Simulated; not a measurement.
Ideal-gas functions of ClH₃SSi, SMILES `S[SiH2]Cl` at 600 K and 1 bar, from a frequency run at PBE0-D4/def2-TZVP.

Molar mass 98.63 g/mol, point group C1 (symmetry number 1), electronic degeneracy 1, moments of inertia 36.9, 211.203, 238.971 u Å². Harmonic wavenumbers (cm⁻¹, unscaled): 162, 218, 491, 508, 572, 695, 800, 870, 931, 2254, 2271, 2708.

Use S(trans) = R[1.5 ln M + 2.5 ln T − 1.1517]; rotational temperatures θ = 24.2544 K / I; S(rot) = R[ln(√π/σ · √(T³/θAθBθC)) + 1.5]; for each mode x = 1.438777 ν̃/T, S = R[x/(eˣ − 1) − ln(1 − e⁻ˣ)] and H = RT x/(eˣ − 1); 1 cm⁻¹ = 0.0119627 kJ/mol; R = 8.31446 J/(mol·K).

Q: By hand: the entropy, in J/(mol·K).

A: Translation 180.7. Rotation: θ = 0.6573, 0.1148, 0.1015 K, giving 117.3. Vibration, mode by mode: 16.23, 13.80, 7.42, 7.17, 6.31, 4.97, 4.07, 3.56, 3.17, 0.24, 0.23, 0.09, in all 67.3. Electronic 0.0. Sum 365.3 J/(mol·K).

Q: By hand: H − E and G − E in kJ/mol, counted from the electronic energy.

A: Zero-point energy ½ × 12480 × 0.0119627 = 74.6; thermal vibration 22.1; translation, rotation and pV give 4 RT = 20.0. H − E = 116.7 kJ/mol, and G − E = 116.7 − 600 × 365.3/1000 = -102.5 kJ/mol.

Vibration gives 18 % of the entropy. The sum counts one conformer and one mirror image; others add a mixing term.

Wall-clock times of runs on this molecule (6 atoms): PBE0-D4/def2-TZVP relaxation, 18 s; PBE0-D4/def2-TZVP vibrational analysis, 44 s. They ran on 2 threads (processor not recorded). The program was a development build.
